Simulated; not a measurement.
The Si1–H2 bond of H3Si (SMILES [SiH3]) is stretched (multiplicity 2, the rest rigid).
Geometry at rest (charge 0, multiplicity 2):
```csv
atom,x (Å),y (Å),z (Å)
Si,-0.0004,0.0000,0.0803
H,-0.5743,1.2882,-0.3781
H,1.4056,-0.1454,-0.3678
H,-0.8258,-1.1433,-0.3782
```

Frozen-core correlation.

Codes used: unnamed code (Gaussian basis) for Hartree–Fock, density functionals and correlated methods. Each number belongs to the level named beside it.

Energies above the point at 1.483 Å (the B3LYP-D3(BJ) bond length), FCI/6-31G (kcal/mol): 8.01 at 1.335 Å; 1.72 at 1.631 Å; 71.27 at 4.745 Å.

Take the last value as the depth D of a Morse curve D(1 − e^(−a(R − R₀)))², fit a and R₀ to the two near points, and test it at 2.002 and 2.595 Å.


With D = 71.3, both near points (counted from the curve's value at 1.483 Å) are met by a = 1.60 Å⁻¹ and R₀ = 1.518 Å, so k = 2Da² = 364 kcal/(mol Å²). The curve then gives 20.4 and 47.8 kcal/mol; the level itself gives 21.6 and 53.3, so Morse is off by -1.1 and -5.5.

The program is a code for electronic structure.
